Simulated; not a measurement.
Coupled-cluster run, C3H6FNO (`C=NC(C)(O)F`).

```yaml
crystal:
  periodic: [false, false, false]
  atoms:
    - {symbol: C, position_ang: [-0.392030, 0.604098, 1.918483]}
    - {symbol: N, position_ang: [-0.740348, -0.082583, 0.924163]}
    - {symbol: C, position_ang: [-0.152167, 0.181581, -0.350580]}
    - {symbol: C, position_ang: [0.643223, -1.016022, -0.820206]}
    - {symbol: O, position_ang: [-1.188003, 0.523345, -1.187456]}
    - {symbol: F, position_ang: [0.738774, 1.264670, -0.314815]}
    - {symbol: H, position_ang: [-0.846504, 0.380681, 2.882615]}
    - {symbol: H, position_ang: [0.339568, 1.413594, 1.869790]}
    - {symbol: H, position_ang: [1.063527, -0.813051, -1.807679]}
    - {symbol: H, position_ang: [-0.010552, -1.885431, -0.870761]}
    - {symbol: H, position_ang: [1.460431, -1.219144, -0.128327]}
    - {symbol: H, position_ang: [-0.838819, 0.593161, -2.081231]}
basis:
  gaussian: {orbitals: def2-SVP}
correlation: {method: ccsd_t}
```

```sh
$ dft run in.yaml --threads 4 --pin off --events-out ev --progress --plain --max-ram 10444MiB
```

The program prints (abridged):

```
Functional definition: HF
1147 factors; integrals over basis functions are off by at most 1.4e-3 eV
mean field evaluation 1: about -9399.0676 eV, gradient 4.2e1 eV
mean field evaluation 2: about -9399.2485 eV, gradient 4.2e1 eV
mean field evaluation 4: about -9403.2610 eV, gradient 4.0e0 eV
mean field evaluation 8: about -9403.3184 eV, gradient 2.9e-1 eV
mean field -9403.31889443 eV, -345.5655955718 hartree, gradient 1.8e-6 eV, S^2 0.000000; 0 other end points of the search recorded, 0 dependent functions left out
6 core orbitals not correlated: weight in the atoms' cores, before any rotation towards them, 1.000 or more for the frozen orbitals, at most 0.000 for the correlated occupied ones
reference -9403.31889443 eV, -345.5655955718 hartree; 18, 18 occupied and 90, 90 virtual orbitals, 1147 factors
second order -25.57664848 eV of doubles, -0.00000000 eV of singles
cycle   1  -26.00982504 eV  change   -4.3e-1 eV  update   1.1e-1
cycle   2  -26.64254524 eV  change   -6.3e-1 eV  update   3.2e-2
cycle   3  -26.79919033 eV  change   -1.6e-1 eV  update   1.6e-2
cycle   4  -26.79334457 eV  change    5.8e-3 eV  update   3.8e-3
cycle   5  -26.79373799 eV  change   -3.9e-4 eV  update   1.5e-3
cycle   6  -26.79425870 eV  change   -5.2e-4 eV  update   4.1e-4
cycle   7  -26.79395290 eV  change    3.1e-4 eV  update   1.4e-4
cycle   8  -26.79387525 eV  change    7.8e-5 eV  update   4.8e-5
cycle   9  -26.79388678 eV  change   -1.2e-5 eV  update   2.0e-5
perturbative correction -0.76823935 eV, -0.0282322755 hartree
Total energy: -9430.88102057 eV, -346.5784850250 hartree
```

Hardware: 4 threads of a server CPU on a shared host. Wall time 6 s, peak host memory 0.71 GiB.

MP2 recovers 92.8 % of the CCSD(T) correlation energy and the triples give 2.8 %; T1 = 0.0114.
